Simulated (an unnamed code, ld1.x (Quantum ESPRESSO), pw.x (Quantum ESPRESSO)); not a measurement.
Ra (Z = 88): one change to the TM potential, in the atom and in the fcc crystal

ld1.x (Quantum ESPRESSO) 7.5 input, shortened:

```
&input
   title='Ra', zed=88., rel=1, dft='PBE', iswitch=3,
   config='[Rn] 6d0 7s2 7p0'
 /
 &inputp
   pseudotype=2, tm=.true., lloc=-1, rcloc=3.90,
   nlcc=.true., new_core_ps=.true., rcore=2.45
 /
3
7S  1  0   2.00   0.00  4.20  4.20  0.0
7P  2  1   0.00   0.00  4.20  4.20  0.0
6D  3  2   0.00   0.00  3.80  3.80  0.0
 &test
   configts(1)='6d0 7s2 7p0'
 /
```

Change: core correction none.

Cutoffs, loose and tight: the cutoffs (Ry, on a coarse ladder) from which the occupation-weighted sum of valence levels, in a spherical-Bessel basis at the reference potential, stays within 10 and 1 mRy of its value at 400 Ry. They do not see the model core or the augmentation charge, which bear on the density cutoff. Test errors are all-electron minus pseudo excitation energies from the reference, over the configurations 6d0 7s1 7p0; 6d0 7s1.5 7p0; 6d0 7s1 7p1; 6d0 7s0 7p2; 6d1 7s0 7p0; 6d0 7s0 7p1; 6d0.5 7s1.5 7p0; variants that change the core or the reference have their own tests.

Crystal test: fcc Ra in pw.x 7.5, no spin, 9³ k-points, Fermi–Dirac smearing 0.01 Ry, cutoffs set for each file from its atomic test. The reference is all-electron LAPW (unnamed code) with the same functional, mesh and smearing; V0 and B0 come from Birch–Murnaghan fits to the pressures at five volumes. Errors are pseudo minus all-electron; Δ is the rms difference of the E(V) curves that follow from these fits, minima aligned, over ±6 % about the mean V0. Mesh and smearing are coarse, so the numbers serve the comparison and aren't converged zero-temperature values; the lattice is a test structure that the element need not adopt.

The all-electron pressure does not pass through zero within these volumes, so pressures are compared.

**Question.** Does the change bring the crystal closer to the all-electron result?

**Answer.** The mean pressure error goes from -0.13 to -0.33 GPa, so the change moves the solid further from the all-electron pressures.

```csv
quantity,base,changed
outcome (atom),generated,generated
"cutoff, loose (atom)",6 Ry,6 Ry
"cutoff, tight (atom)",6 Ry,6 Ry
bound ghosts (atom),s,s
largest test error (meV) (atom),+54,+464 over the solved tests; 2 of 7 tests not solved or not reliable
cutoffs in pw.x (Ry),50/200,35/140
mean pressure error (GPa),-0.13,-0.33
```

Base: This is a poor potential for the solid. Note: ghost state, extra bound levels that the all-electron valence spectrum of the same l lacks: s at -0.21 eV. A true bound ghost makes a file unfit for plane-wave use. The logarithmic derivative shows an extra or strongly shifted pseudo pole above the reference energy (s near -0.02 Ry, p near 0.27 Ry). Changed file: This is a poor potential for the solid. Note: ghost state, extra bound levels that the all-electron valence spectrum of the same l lacks: s at -0.21 eV. A true bound ghost makes a file unfit for plane-wave use. Atomic configuration tests: 2 of 7 tests not solved or not reliable. The logarithmic derivative shows an extra or strongly shifted pseudo pole above the reference energy (s near -0.02 Ry, p near 0.27 Ry). The atomic cutoffs weigh occupied waves only.

Time and hardware: of two of the runs behind this, the shorter needed 1.6 s of wall time and the longer 2.2 s, on one thread of Arm Neoverse V2. The machines were shared, so the times are rough.
